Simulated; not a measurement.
Breaking the C1–F2 bond in CF (multiplicity 2 held). Energies count from the point at 1.275 Å.


R- and RO- levels are restricted; in cc, def2 and unpolarised 6-31G sets they are followed outwards from rest. U- levels take the lowest unrestricted solution at each point, which mixes spins at long bonds. Active spaces are followed from rest. Curves can end on different states.

Cores are frozen in the correlated methods.

Codes used: the program.

Energies in eV.

```
R (Å)  RO-HF/cc-pVDZ  U-MP2/cc-pVDZ  U-CCSD/cc-pVDZ  FIC-MRCISD+Q on CASSCF(11,8)/cc-pVDZ
-----  -------------  -------------  --------------  ------------------------------------
1.020           2.90           3.23            3.26                                  3.30
1.148           0.47           0.62            0.63                                  0.66
1.275           0.00           0.00            0.00                                  0.00
1.403           0.36           0.25            0.24                                  0.20
1.531           1.05           0.87            0.83                                  0.75
1.722           2.24           2.01            1.92                                  1.72
1.913           3.40           4.03            2.95                                  2.68
2.232           5.08           4.97            4.24                                  3.92
2.551           6.43           5.20            4.74                                  4.59
2.934           7.68           5.27            4.89                                  4.89
3.444           8.86           5.31            4.92                                  4.97
4.081           9.75           5.32            4.94                                  4.99
5.102          10.42           5.33            4.95                                  5.00
```

Doubts at one or more of the structures used: a restricted determinant that unrestricted orbitals would lower (RO-HF/cc-pVDZ); a spin-contaminated determinant (U-MP2/cc-pVDZ, U-CCSD/cc-pVDZ); T1 above 0.05 (U-CCSD/cc-pVDZ); the program's own flag: large difference (U-CCSD/cc-pVDZ).
